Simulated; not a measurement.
Reactions of C3H3NO, SMILES `OC1=CC=N1`.

Gas-phase electronic energies from the program, PBE0-D4/def2-TZVP geometries. CCSD(T)/CBS is the MP2 limit (def2-TZVPP, def2-QZVPP) plus CCSD(T) − MP2 in def2-TZVPP, frozen cores. This one scheme is used for every species, atoms too. Functionals use def2-TZVPP. No spin–orbit coupling; open shells (•) take unrestricted orbitals. Spin–orbit coupling would lower the free atoms: a little for C, O. Each species was taken in one conformer, which may not be the lowest.

```
                             reaction  CCSD(T)/CBS(def2) (eV)
             `OC1=CC=N1` → `CN=C=C=O`                   -0.57
  `OC1=CC=N1` → 3 C• + 3 H• + N• + O•                   34.95
            `OC1=CC=N1` → `CC(=O)C#N`                   -2.68
              `OC1=CC=N1` → `c1cnoc1`                   -1.79
              `OC1=CC=N1` → `c1cocn1`                   -2.81
            `OC1=CC=N1` → `C=C(O)C#N`                   -2.35
            `OC1=CC=N1` → `C=C1N=C1O`                       ?
`OC1=CC=N1` + CH₄ → `CC1=CC=N1` + H₂O                       ?
            `OC1=CC=N1` → `C=C1OC1=N`                   -0.67
              `OC1=CC=N1` → `C#COC=N`                       ?
```

Question: Fill in the missing values. (An estimate is asked.)

Answer: the program gave: `OC1=CC=N1` → `C=C1N=C1O`: -0.61 eV; `OC1=CC=N1` + CH₄ → `CC1=CC=N1` + H₂O: -0.16 eV; `OC1=CC=N1` → `C#COC=N`: -0.50 eV.

Largest T1 diagnostic: 0.025, for `OC1=CC=N1`, so its coupled-cluster energy is less sure.

Wall-clock times of runs on species here (3 to 10 atoms): PBE0-D4/def2-TZVPP single point (12 runs), 0.2 to 4.9 s each on 2 to 4 threads; PBE0-D4/def2-TZVP vibrational analysis (12 runs), 0.8 s to 3 min each on 2 to 4 threads, plus one NVIDIA H100 GPU for one of the runs. They ran on various AMD EPYC and Arm Neoverse processors (where recorded). Some hosts and some GPUs were shared, so the times are rough. The program was a development build.
